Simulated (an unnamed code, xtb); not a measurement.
# Relative energy of two structures of C4H8Cl+

Structure I: a singlet given by its coordinates. Structure II: `C[C+](C)CCl`, a singlet. Both are isolated ions in the gas phase, relaxed with B3LYP-D3(BJ)/def2-SVP; the shapes shown needn't be the lowest conformers.

I (Å):

```xyz
13

C    -1.6912    0.3918    0.3535
C    -0.4777   -0.1769   -0.3494
C     0.3616    0.9954   -0.8671
C    -0.5386    1.8827   -1.6993
Cl   -2.1893    1.8773   -0.7387
H    -2.5925   -0.2326    0.3688
H    -1.4984    0.8637    1.3242
H     0.0845   -0.7882    0.3758
H    -0.7867   -0.8374   -1.1740
H     1.1897    0.6490   -1.5071
H     0.7997    1.5669   -0.0345
H    -0.2735    2.9453   -1.7536
H    -0.8299    1.4786   -2.6761
```

Close contacts (Å): C1–C2 1.51, C1–Cl5 1.91, C2–C3 1.53, C3–C4 1.51, C4–Cl5 1.91, C1–H6 1.10, C1–H7 1.10, C2–H8 1.10, C2–H9 1.10, C3–H10 1.10, C3–H11 1.10, C4–H12 1.10, C4–H13 1.10.

II (Å):

```xyz
13

C     0.7607    0.1622    1.2008
C    -0.5535    0.5994    0.7066
C    -1.7882    0.2149    1.4068
C    -0.6412    1.3403   -0.5688
Cl   -0.5322    2.8962    0.3820
H     1.6007    0.7112    0.7561
H     0.8464   -0.8972    0.8683
H     0.8203    0.1484    2.2983
H    -1.9697   -0.8389    1.0958
H    -1.6714    0.2000    2.4996
H    -2.6654    0.7995    1.1007
H    -1.6044    1.3011   -1.0905
H     0.2233    1.2633   -1.2382
```

**Question.** Estimate which is lower in electronic energy at CCSD(T)/def2-SVP + ΔMP2/def2-TZVPP, and by roughly how much.

**Answer.** The CCSD(T)/def2-SVP + ΔMP2/def2-TZVPP calculation puts structure I lower, by 7.8 kcal/mol.

Level by level:

| level | geometry | E(II) − E(I) (kcal/mol) | departure from the last row (kcal/mol) | job, with rough time for the two |
| --- | --- | --- | --- | --- |
| B3LYP-D3(BJ)/def2-SVP | B3LYP-D3(BJ)/def2-SVP | +2.8 | −4.9 | optimisation, 64 s |
| HF/def2-SVP | B3LYP-D3(BJ)/def2-SVP | −0.3 | −8.1 | part of the CCSD(T) run |
| MP2/def2-SVP | B3LYP-D3(BJ)/def2-SVP | +6.6 | −1.2 | part of the CCSD(T) run |
| CCSD(T)/def2-SVP | B3LYP-D3(BJ)/def2-SVP | +5.7 | −2.1 | single point |
| CCSD(T)/def2-SVP + ΔMP2/def2-TZVPP | B3LYP-D3(BJ)/def2-SVP | +7.8 |  | single point, 68 s |

HF/def2-SVP finds them nearly level. The largest departure from CCSD(T)/def2-SVP + ΔMP2/def2-TZVPP is that of HF/def2-SVP, 8.1 kcal/mol. Levels run at GFN2-xTB geometries aren't shown. The last row adds to CCSD(T) the change of the MP2 difference between the two basis sets, here +2.1 kcal/mol.

With harmonic frequencies from B3LYP-D3(BJ)/def2-SVP (ideal gas, rigid rotor, one conformer each, 200 K, 1 atm): on the last row, ΔE + ΔZPE = +5.0, ΔH = +5.6, ΔG = +4.2 kcal/mol.

The correlated steps freeze 9 core orbitals. Mirror images aren't counted in ΔG. Codes used: unnamed code; the last row on 2 threads of Arm Neoverse N1 on a shared host.

Run times: 14 timed runs behind this (inputs of 13 atoms), on 2 threads of Arm Neoverse N1. The machines were shared with other jobs. The unnamed code was a development build.
